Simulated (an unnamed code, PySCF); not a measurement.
Noncovalent pair: C2H4 (SMILES C=C) (first 6 atoms) with C2H2 (SMILES C#C); geometry from B3LYP-D3(BJ)/def2-TZVP.
(charge 0, multiplicity 1):
```xyz
10

C     -0.38781    -0.56420    -0.41900
C      0.34346     0.54122    -0.43295
H      0.06642    -1.54772    -0.42256
H     -1.47053    -0.53077    -0.40563
H     -0.11075     1.52474    -0.43176
H      1.42618     0.50773    -0.44874
C      0.02562     0.01261     3.34210
C      0.04094     0.02087     4.53948
H      0.01305     0.00394     2.27685
H      0.05352     0.02958     5.60192
```

Quantity: the interaction energy.

Counterpoise-corrected where a basis set is named; no monomer relaxation.

Correlated levels freeze the cores. CBS(a, b) extrapolates the correlation energy as X⁻³ and adds the Hartree–Fock energy of set b.

Run with the unnamed code (Gaussian basis) for Hartree–Fock, density functionals and correlated methods; PySCF for the dispersion terms.

Costs are ratios of core time to PBE/def2-TZVPPD (roughly 7 s), for whole runs (searches for the state included, and forces where a run took them) on one shared machine, so rough; each difference counts from -63.2 meV (MP2/CBS(aug-cc-pVDZ, aug-cc-pVTZ) + ΔCCSD(T)/aug-cc-pVDZ, a level with limits of its own).

```
level                         basis functions  cost  difference (meV)
----------------------------  ---------------  ----  ----------------
BLYP/def2-TZVPPD                          250  ×0.9              54.3
PBE/def2-TZVPPD                           250    ×1              15.2
PBE-D3(BJ)/def2-TZVPPD                    250    ×1             -16.1
BHLYP/def2-TZVPPD                         250    ×1              25.4
PBE0/def2-TZVPPD                          250    ×1              14.5
r2SCAN-D3(BJ)/def2-TZVPPD                 250    ×1              -1.7
CAM-B3LYP/def2-TZVPPD                     250    ×1              24.0
CAM-B3LYP-D3(BJ)/def2-TZVPPD              250    ×1              -5.9
B97M-V/def2-TZVPPD                        250    ×2              -0.7
B2PLYP/def2-TZVPPD                        250    ×3              22.8
B2PLYP-D3(BJ)/def2-TZVPPD                 250    ×3              -0.6
CCSD(T)/aug-cc-pVDZ                       146    ×8              12.8
```

The unnamed code is a program for electronic structure.
